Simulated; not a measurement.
Results of BLYP (plane waves, PAW) for cubic perovskite KNbO₃ (cubic high-temperature phase).

Run with plane-wave cutoff 520 eV, 8×8×8 k mesh, Fermi–Dirac smearing 0.01 eV, no spin polarisation, scalar-relativistic PAW data made under PBE.

Cell (relaxed at this level):

```
KNbO3
1.0
    4.06118     0.00000     0.00000
    0.00000     4.06118     0.00000
    0.00000     0.00000     4.06118
K Nb O
1 1 3
Direct
  0.00000   0.00000   0.00000
  0.50000   0.50000   0.50000
  0.50000   0.00000   0.50000
  0.00000   0.50000   0.50000
  0.50000   0.50000   0.00000
```

Give the computed bulk modulus B0, band gap, smallest direct gap on the k points sampled and pressure derivative B′ of the bulk modulus.


* **bulk modulus B0**: 165 GPa
* **band gap**: 1.53 eV
* **smallest direct gap on the k points sampled**: 2.18 eV
* **pressure derivative B′ of the bulk modulus**: 4.5

Note: the relaxation could not lower the start's symmetry, so the cell can be a saddle point above a distorted one.

Spin–orbit coupling is not included.

The computed numbers hold no vibrational or temperature effects.

It cost very roughly 60 core-seconds of CPU time.

The program is a quantum-chemistry and plane-wave code.
